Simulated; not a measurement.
Saddle point of C₂H₄Cl₂, singlet (C₂H₄Cl₂ (ClCCCl) → C₂H₃Cl (C=CCl) + HCl; bonds formed: Cl1–H8; bonds broken: Cl1–C2, C5–H8), PBE0-D4/def2-TZVP structure:

```
8
angstrom
Cl -2.1453 0.4772 -0.4701
C 0.0168 -0.6964 -0.3392
H 0.1067 -0.6718 -1.4167
H -0.4905 -1.5399 0.1089
C 0.6230 0.2572 0.4701
Cl 1.7066 1.4249 -0.2104
H 0.7727 0.0643 1.5257
H -0.5900 0.6845 0.3317
```

Energies are electronic, without zero-point energy. Barriers and step energies count from the start structure reached by relaxing down the imaginary mode; all methods use the PBE0-D4 structures, on which another method's saddle can fall below an end. Basis: def2-TZVPP, with def2-QZVPP for the basis limit; cores frozen in the correlated methods. B3LYP uses VWN-RPA correlation. Extrapolation: Hartree–Fock as exp(−7.88 √X), correlation as X^−2.97.

```json
{"method": "SPW92", "barrier (kJ/mol)": "230.4", "step energy (kJ/mol)": "86.0"}
{"method": "PBE-D4", "barrier (kJ/mol)": "233.3", "step energy (kJ/mol)": "65.5"}
{"method": "BLYP-D4", "barrier (kJ/mol)": "228.1", "step energy (kJ/mol)": "48.0"}
{"method": "r2SCAN-D4", "barrier (kJ/mol)": "247.5", "step energy (kJ/mol)": "68.7"}
{"method": "B97M-V", "barrier (kJ/mol)": "258.1", "step energy (kJ/mol)": "63.8"}
{"method": "PBE0-D4", "barrier (kJ/mol)": "262.7", "step energy (kJ/mol)": "77.7"}
{"method": "B3LYP-D4", "barrier (kJ/mol)": "?", "step energy (kJ/mol)": "59.2"}
{"method": "r2SCAN0-D4", "barrier (kJ/mol)": "?", "step energy (kJ/mol)": "78.1"}
{"method": "BHLYP-D4", "barrier (kJ/mol)": "282.1", "step energy (kJ/mol)": "71.9"}
{"method": "CAM-B3LYP-D4", "barrier (kJ/mol)": "270.6", "step energy (kJ/mol)": "67.8"}
{"method": "wB97X-V", "barrier (kJ/mol)": "283.9", "step energy (kJ/mol)": "80.4"}
{"method": "wB97M-V", "barrier (kJ/mol)": "273.3", "step energy (kJ/mol)": "71.3"}
{"method": "B2PLYP", "barrier (kJ/mol)": "265.6", "step energy (kJ/mol)": "61.4"}
{"method": "PBE-QIDH", "barrier (kJ/mol)": "284.6", "step energy (kJ/mol)": "82.8"}
{"method": "RPA on PBE", "barrier (kJ/mol)": "275.4", "step energy (kJ/mol)": "64.8"}
{"method": "HF", "barrier (kJ/mol)": "307.2", "step energy (kJ/mol)": "65.3"}
{"method": "MP2", "barrier (kJ/mol)": "?", "step energy (kJ/mol)": "69.9"}
{"method": "CCSD", "barrier (kJ/mol)": "294.0", "step energy (kJ/mol)": "65.8"}
{"method": "CCSD(T)", "barrier (kJ/mol)": "282.2", "step energy (kJ/mol)": "63.7"}
```

(1) Fill in the withheld barriers. (An estimate is asked for; the value comes from the calculation.)

No T1 diagnostic of these runs exceeds 0.023.

Answers

(1) By the calculation: r2SCAN0-D4 269.1; B3LYP-D4 252.6; MP2 289.2 kJ/mol. Each is the energy of the saddle less that of the start structure, by the same method.

For comparison, the barrier by CCSD(T) at an estimated basis limit (MP2 extrapolated from triple and quadruple zeta, plus CCSD(T) − MP2 in triple zeta) is 277.2 kJ/mol.

For scale, one of the runs: CCSD(T)/def2-TZVPP, 202 basis functions, launched by `dft run in.yaml --threads 4 --pin off --events-out ev --progress --plain --max-ram 9574MiB`. Time: 36 s of wall clock on 4 CPU threads of a Oxide Virtual Turin-like; the host was shared. Peak host memory: 2.4 GiB.
